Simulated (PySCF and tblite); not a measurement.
C3H7F, numbered as in [CH3:1][CH2:2][CH2:3][F:4].

The ensemble was built from 90 distance-geometry starts (ETKDG and KDG, MMFF94s, GFN2-xTB) and rests on PBE0-D3(BJ)/def2-SVP geometries. Weights use PBE0-D3(BJ)/def2-TZVP energies plus GFN2-xTB zero-point and thermal terms (modes under about 100 cm⁻¹ blended into free rotors). Symmetry numbers and mirror images are counted. Conformers within 4 kcal/mol (GFN2-xTB free energy) were kept, 7 at most. Couplings: B3LYP/pcSseg-1 with pcJ-1 on H, F (gas phase; spin-dipole term only for pairs with B, N, F, Si or P). Couplings are for ¹⁹F, ¹H; a prime marks the second kind of pair between the same two sets of atoms. Programs: PySCF with density fitting and tblite.

Torsions listed: C1–C2–C3–F4. Of a mirror pair one member is shown.

```
conformer  shape  weight %
        1    60°      72.0
        2   179°      28.0
```

**Question.** Give the couplings in each conformer and the averages at 298.15 K (pairs that fast motion interchanges averaged).

**Answer.** 
```json
{"coupling": "⁴J(H1,F4)", "pairs": "3", "1": "0.7", "2": "0.2", "average (Hz)": "0.5"}
{"coupling": "³J(H2,F4)", "pairs": "2", "1": "27.5", "2": "8.1", "average (Hz)": "22.1"}
{"coupling": "²J(H3,F4)", "pairs": "2", "1": "54.7", "2": "54.0", "average (Hz)": "54.5"}
{"coupling": "²J(H1,H1)", "pairs": "3", "1": "-14.3", "2": "-14.5", "average (Hz)": "-14.3"}
{"coupling": "³J(H1,H2)", "pairs": "6", "1": "8.1", "2": "8.5", "average (Hz)": "8.2"}
{"coupling": "²J(H2,H2)", "pairs": "1", "1": "-16.1", "2": "-14.1", "average (Hz)": "-15.5"}
{"coupling": "³J(H2,H3)", "pairs": "2", "1": "7.9", "2": "5.6", "average (Hz)": "7.2"}
{"coupling": "³J(H2,H3′)", "pairs": "2", "1": "3.3", "2": "13.6", "average (Hz)": "6.2"}
{"coupling": "²J(H3,H3)", "pairs": "1", "1": "-10.5", "2": "-10.2", "average (Hz)": "-10.4"}
```

Computed couplings to fluorine can be off by tens of per cent at such levels.

Run time: the run behind this (11 atoms in its input) took 52 s of wall time on one thread of Arm Neoverse V2. The host was shared with other jobs, which can slow a run.
